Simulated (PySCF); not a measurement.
Isomers of C4H6F2. Method used: PBE0-D3(BJ)/def2-SVP geometry optimisation, gas phase (PySCF 2.14.0). One conformer each; no zero-point energy, no entropy. No frequencies were run at this level. Point groups hold within 0.08 Å.

Question: Rank from lowest to highest electronic energy at this level (kcal/mol).
A. `[CH3:1]/[CH:2]=[CH:3]\[CH:4]([F:5])[F:6]` with C2–C3–C4–F5 -54°
B. `[F:1][CH2:2][C:3]1([F:4])[CH2:5][CH2:6]1` with F1–C2–C3–F4 180°
C. `[CH2:1]=[CH:2][CH2:3][CH:4]([F:5])[F:6]` with C1–C2–C3–C4 -122°, C2–C3–C4–F5 -60°

Answer: C (0.0), A (1.1), B (10.3).

As drawn, the lowest has two fluorines on one carbon and a C=C bond outside aromatic rings, which the highest lacks; the highest has a three-membered ring, which the lowest lacks. Neighbours under 2.5 kcal/mol apart (C=CCC(F)F and C/C=C\C(F)F) can change places with a better method, another conformer or zero-point energy.

```
     SMILES      E (Eh)  E rel (kcal/mol)  dipole (D)  point group     A, B, C (MHz)
  C=CCC(F)F  -355.06131               0.0        1.87           C1  8086, 1950, 1676
C/C=C\C(F)F  -355.05948               1.1        2.41           C1  7180, 2303, 1855
 FCC1(F)CC1  -355.04489              10.3        0.13           Cs  5351, 3162, 2400
```

Q: As an exercise, what shares would exp(−E/RT) give at 298.15 K from these electronic energies alone (no entropy, no degeneracies)?

A: RT = 0.592 kcal/mol: C=CCC(F)F 87.4 %, C/C=C\C(F)F 12.6 %, FCC1(F)CC1 under 0.1 %.

Run times: 3 timed runs behind this (PBE0-D3(BJ)/def2-SVP geometry optimisation; inputs of 12 atoms) took 33 to 87 s of wall time each, on one thread of Arm Neoverse N1 or Arm Neoverse V1 (where recorded). Some hosts were shared with other jobs, which can slow a run.
